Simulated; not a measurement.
Input file:

```yaml
crystal:
  periodic: [false, false, false]
  atoms:
    - {symbol: B, position_ang: [0.000000, 0.000000, 0.000000]}
    - {symbol: H, position_ang: [0.000000, 0.000000, 1.241044]}
basis:
  gaussian: {orbitals: aug-cc-pVDZ}
correlation: {method: sc_nevpt2, electrons: outside_noble_gas, active_space: {window: {electrons: 2, orbitals: 9}}}
output: {forces: true}
```

```sh
$ dft run in.yaml --threads 1 --pin off --events-out ev --progress --plain --max-ram 2393MiB
```

Output:

```
315 factors; integrals over basis functions are off by at most 3.9e-4 eV
mean field evaluation 1: about -683.3435 eV, gradient 7.2e0 eV
mean field evaluation 2: about -683.3429 eV, gradient 7.2e0 eV
mean field evaluation 4: about -683.7216 eV, gradient 4.6e-1 eV
mean field evaluation 8: about -683.7242 eV, gradient 1.9e-4 eV
mean field -683.72422010 eV, -25.1264016436 hartree, gradient 1.0e-6 eV, S^2 0.000000; 0 other end points of the search recorded, 0 dependent functions left out; unrestricted orbitals would lower it
reference -683.72422010 eV, -25.1264016436 hartree; 3, 3 occupied and 29, 29 virtual orbitals, 315 factors
state -684.99850123 eV, -25.1732306117 hartree
state -684.99850123 eV, -25.1732306117 hartree; corrected -685.92528352 eV, -25.2072892323 hartree
WARN: 2 active orbitals are nearly empty or full. The corrections depend on them more than the energy does, and are more stable in an active space without them
the calculation of the forces begins
Total energy: -685.92528352 eV, -25.2072892323 hartree
Atom 0 at     0.000000     0.000000     0.000000 Å, force     0.000000    -0.000000     0.010371 eV/Å
Atom 1 at     0.000000     0.000000     1.241044 Å, force    -0.000000     0.000000    -0.010371 eV/Å
Dipole moment:    -0.000000     0.000000     0.282340 e Å
```

Forces (eV/Å):
```
B    0.000  0.000  0.010
H    0.000  0.000 -0.010
```

Ran on 1 thread of Arm Neoverse V2, shared host: 6 s wall, 0.18 GiB peak host memory.
